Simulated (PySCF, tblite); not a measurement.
Isomers of C3H4Cl (doublet state). Method: GFN2-xTB as coded in tblite; computed harmonic values from a numerical Hessian at the method's own geometry, unscaled. The method is semi-empirical: single wavenumbers can be off by several per cent or more. One conformer each. Open shells enter through the occupations alone, without spin polarisation, and single modes of such species can be off by tens of per cent.

Electronic energies: B3LYP/pcH-1 single points on the GFN2-xTB geometries (PySCF, gas phase).

| SMILES | electronic energy, lowest = 0 (kJ/mol) |
| --- | --- |
| C=[C]CCl | 100.4 |
| [CH2]/C=C\Cl | 0.0 |
| Cl[C]1CC1 | 122.0 |
| [H]/[C]=C\CCl | 122.7 |
| C/C=[C]\Cl | 99.8 |
| C=C[CH]Cl | 1.9 |

How do GFN2-xTB zero-point energies change the relative energies?

```json
{"SMILES": "[CH2]/C=C\\Cl", "ZPE (kJ/mol)": "147.8", "of it from modes above 1550 cm⁻¹": "74.4", "electronic (kJ/mol)": "0.0", "with ZPE, lowest = 0 (kJ/mol)": "0.0", "lowest mode (cm⁻¹)": "214", "rings": "0"}
{"SMILES": "C=C[CH]Cl", "ZPE (kJ/mol)": "147.4", "of it from modes above 1550 cm⁻¹": "74.4", "electronic (kJ/mol)": "1.9", "with ZPE, lowest = 0 (kJ/mol)": "1.5", "lowest mode (cm⁻¹)": "189", "rings": "0"}
{"SMILES": "C/C=[C]\\Cl", "ZPE (kJ/mol)": "149.8", "of it from modes above 1550 cm⁻¹": "82.9", "electronic (kJ/mol)": "99.8", "with ZPE, lowest = 0 (kJ/mol)": "101.8", "lowest mode (cm⁻¹)": "124", "rings": "0"}
{"SMILES": "C=[C]CCl", "ZPE (kJ/mol)": "142.5", "of it from modes above 1550 cm⁻¹": "83.0", "electronic (kJ/mol)": "100.4", "with ZPE, lowest = 0 (kJ/mol)": "95.1", "lowest mode (cm⁻¹)": "98", "rings": "0"}
{"SMILES": "Cl[C]1CC1", "ZPE (kJ/mol)": "152.5", "of it from modes above 1550 cm⁻¹": "73.0", "electronic (kJ/mol)": "122.0", "with ZPE, lowest = 0 (kJ/mol)": "126.7", "lowest mode (cm⁻¹)": "257", "rings": "1"}
{"SMILES": "[H]/[C]=C\\CCl", "ZPE (kJ/mol)": "145.6", "of it from modes above 1550 cm⁻¹": "83.1", "electronic (kJ/mol)": "122.7", "with ZPE, lowest = 0 (kJ/mol)": "120.4", "lowest mode (cm⁻¹)": "80", "rings": "0"}
```

The zero-point energies span 10.0 kJ/mol, from `C=[C]CCl` to `Cl[C]1CC1`. The lowest isomer stays, but the order above it changes.

And how do the electronic energies of GFN2-xTB itself compare?

`[CH2]/C=C\Cl` 1.4; `C=C[CH]Cl` 0.0; `C/C=[C]\Cl` 73.8; `C=[C]CCl` 97.6; `Cl[C]1CC1` 67.9; `[H]/[C]=C\CCl` 136.2 kJ/mol, lowest = 0. Against the energies above, taken from the same isomer `[CH2]/C=C\Cl`, the largest difference is 55.5 kJ/mol.

What do entropy and thermal enthalpy add at 298.15 K and 1 bar (rigid rotor, harmonic oscillator, one conformer each)?

| SMILES | point group | symmetry number | S (J/(mol K)) | H − H(0) (kJ/mol) | ZPE + H − H(0) − TS (kJ/mol) |
| --- | --- | --- | --- | --- | --- |
| [CH2]/C=C\Cl | Cs | 1 | 297.8 | 14.81 | 73.9 |
| C=C[CH]Cl | Cs | 1 | 298.2 | 15.14 | 73.7 |
| C/C=[C]\Cl | Cs | 1 | 307.9 | 15.79 | 73.8 |
| C=[C]CCl | Cs | 1 | 313.6 | 16.72 | 65.7 |
| Cl[C]1CC1 | Cs | 1 | 289.6 | 13.57 | 79.7 |
| [H]/[C]=C\CCl | C1 | 1 | 307.1 | 15.63 | 69.6 |

S holds R ln(2S + 1) for the spin.

Wall times with 8 atoms in the input: PySCF (6 runs), 12 to 14 s each. They ran on one thread of Arm Neoverse V2 or Intel Xeon Platinum 8581C. Each time covers all that its run computed. The hosts were shared with other jobs.
